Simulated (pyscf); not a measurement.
# Routes from H₃C–InH–CH₃ + HCl

Candidate steps break at most two bonds and form at most two. Each was searched with GFN2-xTB (tblite) first. Optimised with ωB97X-D3(BJ)/def2-SVP in PySCF. Energies: ωB97M-D3(BJ)/def2-TZVP, kcal/mol, from the separated reactants, singlet surface; ΔG‡ with ideal gas, 1 atm, RRHO with modes under 100 cm⁻¹ raised to 100, one conformer, R ln 2 for chiral ones without a mode under 150 cm⁻¹.

```tsv
products	type	ΔE‡	ΔE	ΔG‡ 298 K	ΔG‡ 900 K	ν‡ (cm⁻¹)
H₃C–In(CH₃)–Cl + H₂	four-centre exchange	0.9	-29.5	10.5	31.0	854i
CH₄ + H₃C–InH–Cl	four-centre exchange	4.8	-40.2	14.2	35.1	890i
```

Row 1: On the reactant side the descent ends in an adduct with a Cl–In contact, 7.0 kcal/mol under the separated species and 4.5 kcal/mol under the saddle at ωB97X-D3(BJ)/def2-TZVP. Row 2: On the reactant side the descent ends in an adduct with a Cl–In contact, 7.0 kcal/mol under the separated species and 8.6 kcal/mol under the saddle at ωB97X-D3(BJ)/def2-TZVP. On the product side the descent ends in a complex (not fully relaxed), 4.2 kcal/mol under the separated species and 48.1 kcal/mol under the saddle at ωB97X-D3(BJ)/def2-TZVP. 

Plain bond fissions and candidates not yet searched are not listed, and one of them may be faster. Each barrier is that of the saddle found; lower ones may exist. Elements past Kr carry the def2 core potentials, without spin-orbit coupling.
